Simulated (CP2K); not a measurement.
**Pade/SZV-MOLOPT-SR-GTH (core potential) run of C3H8O (methoxyethane)**

Aim: the vertical singlet–triplet gap of C3H8O (methoxyethane) at Pade/SZV-MOLOPT-SR-GTH (core potential), from 2 runs. 

The calculation is run with CP2K 2026.2.

1 further run of the same task is left out (set aside as unsound or not needed).

## 1. The molecule

C3H8O has 12 atoms, charge 0, and is taken as a singlet. SMILES: `CCOC`. The shape is that of a PBE0-D4/def2-TZVP optimisation. This is one conformer, not always the lowest.

Bond lengths: C1–C2 1.507 Å, C2–O3 1.405 Å, O3–C4 1.399 Å, C1–H5 1.092 Å, C1–H6 1.092 Å, C1–H7 1.092 Å, C2–H8 1.102 Å, C2–H9 1.102 Å, C4–H10 1.090 Å, C4–H11 1.100 Å, C4–H12 1.100 Å. Some angles: C1–C2–O3 108.9°, C2–O3–C4 112.4°, C1–C2–H8 110.6°, C1–C2–H9 110.6°, O3–C2–H8 109.9°, O3–C2–H9 109.9°, C2–C1–H5 110.6°, C2–C1–H6 110.6°, C2–C1–H7 110.4°, O3–C4–H10 107.7°.

## 2. The energy at Pade/SZV-MOLOPT-SR-GTH (core potential)

File molecule.inp:

```
&GLOBAL
 PROJECT_NAME molecule
 RUN_TYPE ENERGY
 PRINT_LEVEL MEDIUM
&END GLOBAL

&FORCE_EVAL
 METHOD QS
 &DFT
  BASIS_SET_FILE_NAME BASIS_MOLOPT
  POTENTIAL_FILE_NAME GTH_POTENTIALS
  &QS
   METHOD GPW
   EPS_DEFAULT 1.0E-10
  &END QS
  &MGRID
   CUTOFF 400
   REL_CUTOFF 50
   NGRIDS 4
  &END MGRID
  &POISSON
   PERIODIC NONE
   POISSON_SOLVER MULTIPOLE
  &END POISSON
  &SCF
   SCF_GUESS ATOMIC
   EPS_SCF 1.0E-06
   MAX_SCF 80
   ADDED_MOS 3
   &DIAGONALIZATION
    ALGORITHM STANDARD
   &END DIAGONALIZATION
   &MIXING
    METHOD PULAY_MIXING
    ALPHA 0.3
    NBUFFER 8
   &END MIXING
  &END SCF
  &XC
   &XC_FUNCTIONAL PADE
   &END XC_FUNCTIONAL
  &END XC
  &PRINT
   &MOMENTS
    PERIODIC F
    REFERENCE COM
    MAX_MOMENT 1
   &END MOMENTS
   &MO ON
    ENERGIES T
    OCCUPATION_NUMBERS T
    NDIGITS 6
    &EACH
     QS_SCF 0
    &END EACH
    ADD_LAST NUMERIC
   &END MO
   &HIRSHFELD OFF
   &END HIRSHFELD
  &END PRINT
 &END DFT
 &SUBSYS
  &CELL
   ABC 11.9 9.3 10.3
   PERIODIC NONE
  &END CELL
  &COORD
   C      4.348450     5.064300     5.905350
   C      5.476650     4.252100     5.323550
   O      6.527250     5.116900     4.973950
   C      7.618150     4.436000     4.424250
   H      3.987050     5.794400     5.178650
   H      4.682350     5.602600     6.794550
   H      3.516950     4.414200     6.185950
   H      5.136450     3.697200     4.434550
   H      5.832450     3.505600     6.051650
   H      8.383050     5.174500     4.182650
   H      8.038950     3.707300     5.132150
   H      7.339450     3.899900     3.505450
  &END COORD
  &KIND C
   BASIS_SET SZV-MOLOPT-SR-GTH-q4
   POTENTIAL GTH-PADE-q4
  &END KIND
  &KIND O
   BASIS_SET SZV-MOLOPT-SR-GTH-q6
   POTENTIAL GTH-PADE-q6
  &END KIND
  &KIND H
   BASIS_SET SZV-MOLOPT-SR-GTH-q1
   POTENTIAL GTH-PADE-q1
  &END KIND
 &END SUBSYS
&END FORCE_EVAL
```

Started as:

```console
$ OMP_NUM_THREADS=1 cp2k.psmp molecule.inp > molecule.out
```

The log of the run:

```text
CP2K| version string:                                       CP2K version 2026.2
[...]
 GLOBAL| Method name                                                        CP2K
[...]
 GLOBAL| Run type                                                         ENERGY
[...]
 DFT| Spin restricted Kohn-Sham (RKS) calculation                            RKS
 DFT| Multiplicity                                                             1
[...]
 DFT| Charge                                                                   0
[...]
 FUNCTIONAL| PADE:
 QS| Method:                                                                 GPW
[...]
 QS| Density cutoff [a.u.]:                                                200.0
[...]
 QS| Relative density cutoff [a.u.]:                                        25.0
[...]
                             - Atoms:                                         12
[...]
                             - Spherical basis functions:                     24
[...]
 Number of electrons:                                                         26
[...]
     1 NoMix/Diag. 0.30E+00    0.5     1.37974800       -36.1991567541 -3.62E+01
[...]
    16 Pulay/Diag. 0.30E+00    0.9     0.00000058       -37.6209869117 -3.96E-06
  *** SCF run converged in    16 steps ***
[...]
  Overlap energy of the core charge distribution:               0.00000407983741
  Self energy of the core charge distribution:                -91.11272979119947
  Core Hamiltonian energy:                                     28.83494522789581
  Hartree energy:                                              36.16906541685348
  Exchange-correlation energy:                                -11.51227184503746
  Total energy:                                               -37.62098691165022
[...]
                     Mulliken Population Analysis
 #  Atom  Element  Kind  Atomic population                           Net charge
       1     C        1          4.343016                             -0.343016
       2     C        1          4.038958                             -0.038958
       3     O        2          6.460751                             -0.460751
       4     C        1          4.168151                             -0.168151
       5     H        3          0.869775                              0.130225
       6     H        3          0.869791                              0.130209
       7     H        3          0.876276                              0.123724
       8     H        3          0.882169                              0.117831
       9     H        3          0.882171                              0.117829
      10     H        3          0.853184                              0.146816
      11     H        3          0.877914                              0.122086
      12     H        3          0.877844                              0.122156
[...]
  Dipole moment [Debye]
    X= -0.1250151E+00 Y= -0.1840475E+01 Z= -0.1644114E+00  Total=      1.8520283
 ENERGY| Total FORCE_EVAL ( QS ) energy [hartree]            -37.620986911650220
[...]
```

Wall time 17 s (1 thread of AMD EPYC 9R14 (Zen 4), shared host); peak memory 1.4 GiB.

## 3. The triplet

File molecule.xyz:

```xyz
12

C     -1.552400     0.504300     0.733800
C     -0.424200    -0.307900     0.152000
O      0.626400     0.556900    -0.197600
C      1.717300    -0.124000    -0.747300
H     -1.913800     1.234400     0.007100
H     -1.218500     1.042600     1.623000
H     -2.383900    -0.145800     1.014400
H     -0.764400    -0.862800    -0.737000
H     -0.068400    -1.054400     0.880100
H      2.482200     0.614500    -0.988900
H      2.138100    -0.852700    -0.039400
H      1.438600    -0.660100    -1.666100
```

File job.inp:

```
&GLOBAL
    PROJECT job
    RUN_TYPE ENERGY
    PRINT_LEVEL MEDIUM
&END

&FORCE_EVAL
    METHOD QS
    &DFT
        BASIS_SET_FILE_NAME BASIS_MOLOPT
        POTENTIAL_FILE_NAME GTH_POTENTIALS
        CHARGE 0
        MULTIPLICITY 3
        UKS T
        &QS
            METHOD GPW
            EPS_DEFAULT 1.0E-10
        &END
        &MGRID
            CUTOFF 400
            REL_CUTOFF 50
            NGRIDS 4
        &END
        &POISSON
            PERIODIC NONE
            POISSON_SOLVER MULTIPOLE
        &END
        &SCF
            SCF_GUESS ATOMIC
            EPS_SCF 1.0E-06
            MAX_SCF 40
            &OT ON
                MINIMIZER DIIS
                PRECONDITIONER FULL_SINGLE_INVERSE
            &END
            &OUTER_SCF
                EPS_SCF 1.0E-06
                MAX_SCF 8
            &END
        &END
        &XC
            &XC_FUNCTIONAL PADE
            &END
        &END
        &PRINT
            &MOMENTS
                PERIODIC F
                REFERENCE COM
                MAX_MOMENT 1
            &END
            &MO_CUBES
                NLUMO 1
                NHOMO -1
                WRITE_CUBE F
            &END
            &HIRSHFELD OFF
            &END
        &END
    &END
    &SUBSYS
        &CELL
            ABC [angstrom] 11.9 9.3 10.3
            PERIODIC NONE
        &END
        &TOPOLOGY
            COORD_FILE_NAME molecule.xyz
            COORD_FILE_FORMAT XYZ
            &CENTER_COORDINATES
            &END
        &END
        &KIND C
            BASIS_SET SZV-MOLOPT-SR-GTH-q4
            POTENTIAL GTH-PADE-q4
        &END
        &KIND O
            BASIS_SET SZV-MOLOPT-SR-GTH-q6
            POTENTIAL GTH-PADE-q6
        &END
        &KIND H
            BASIS_SET SZV-MOLOPT-SR-GTH-q1
            POTENTIAL GTH-PADE-q1
        &END
    &END
&END
```

Started as:

```console
$ OMP_NUM_THREADS=1 cp2k.psmp -i job.inp -o job.out
```

The log of the run, cut to the lines that bear on the results:

```text
CP2K| version string:                                       CP2K version 2026.2
[...]
 GLOBAL| Method name                                                        CP2K
[...]
 GLOBAL| Run type                                                         ENERGY
[...]
 DFT| Spin unrestricted (spin-polarized) Kohn-Sham calculation               UKS
 DFT| Multiplicity                                                             3
[...]
 DFT| Charge                                                                   0
[...]
 FUNCTIONAL| PADE:
 QS| Method:                                                                 GPW
[...]
 QS| Density cutoff [a.u.]:                                                200.0
[...]
 QS| Relative density cutoff [a.u.]:                                        25.0
[...]
                             - Atoms:                                         12
[...]
                             - Spherical basis functions:                     24
[...]
 Number of electrons:                                                         14
[...]
     1 OT DIIS     0.80E-01    0.9     0.10943650       -35.0200435602 -3.50E+01
[...]
    14 OT DIIS     0.80E-01    1.3     0.00000085       -37.2402753510 -1.37E-10
  *** SCF run converged in    14 steps ***
[...]
  Overlap energy of the core charge distribution:               0.00000407983741
  Self energy of the core charge distribution:                -91.11272979119947
  Core Hamiltonian energy:                                     29.44628315891260
  Hartree energy:                                              35.96413058454889
  Exchange-correlation energy:                                -11.53796338307274
  Total energy:                                               -37.24027535097330
[...]
                     Mulliken Population Analysis
 #  Atom  Element  Kind  Atomic population (alpha,beta) Net charge  Spin moment
       1     C        1         2.160507     2.188122    -0.348629    -0.027615
       2     C        1         2.281481     1.862582    -0.144064     0.418899
       3     O        2         3.580296     2.617246    -0.197542     0.963050
       4     C        1         2.332550     1.941970    -0.274521     0.390580
[...]
  Dipole moment [Debye]
    X=  0.3462269E+00 Y= -0.1541464E+01 Z= -0.3319266E+00  Total=      1.6143606
[...]
 HOMO - LUMO gap [eV] :    1.652768
 ENERGY| Total FORCE_EVAL ( QS ) energy [hartree]            -37.240275350973299
[...]
```

Wall time 72 s (1 thread of AMD EPYC 9R14 (Zen 4), shared host); peak memory 0.92 GiB.

## 4. What came out

At Pade/SZV-MOLOPT-SR-GTH (core potential):

| quantity | value |
| --- | --- |
| singlet: total energy | -37.62099 Eh |
| singlet: dipole moment | 1.85 D |
| singlet: HOMO energy | -4.30 eV |
| singlet: LUMO energy | 5.93 eV |
| singlet: HOMO–LUMO gap | 10.23 eV |
| triplet: total energy | -37.24028 Eh |
| triplet: dipole moment | 1.61 D |
| triplet: ⟨S²⟩ | 2.001 |
| vertical energy of the triplet above the singlet | 10.360 eV |

**Reading.** At this shape the triplet lies 10.36 eV (239 kcal/mol) above the singlet. In a minimal basis such a difference can be off by several eV, whatever the method.
